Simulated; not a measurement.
Input:

Input:
```yaml
crystal:
  periodic: [false, false, false]
  atoms:
    - {symbol: C, position_ang: [1.28821393, 0.13704514, 0.01192045]}
    - {symbol: C, position_ang: [0.00466619, 0.47258385, 0.00111358]}
    - {symbol: H, position_ang: [1.60232982, -0.90099925, 0.01239769]}
    - {symbol: H, position_ang: [2.07098219, 0.88456380, 0.02066987]}
    - {symbol: H, position_ang: [-0.26121508, 1.52666987, 0.00110742]}
    - {symbol: C, position_ang: [-1.13838143, -0.49205935, -0.01137507]}
    - {symbol: H, position_ang: [-0.78875001, -1.52536103, -0.01056700]}
    - {symbol: H, position_ang: [-1.78307485, -0.34713453, 0.86039285]}
    - {symbol: H, position_ang: [-1.76726422, -0.34315674, -0.89395457]}
basis:
  gaussian:
    orbitals: def2-TZVP
hamiltonian:
  xc: {name: HF}
relax: {f_tol: 0.003, max_steps: 100}
```

Q: What final total energy does it print?

A: -117.11836 Eh (HF/def2-TZVP). The basis has 129 functions.
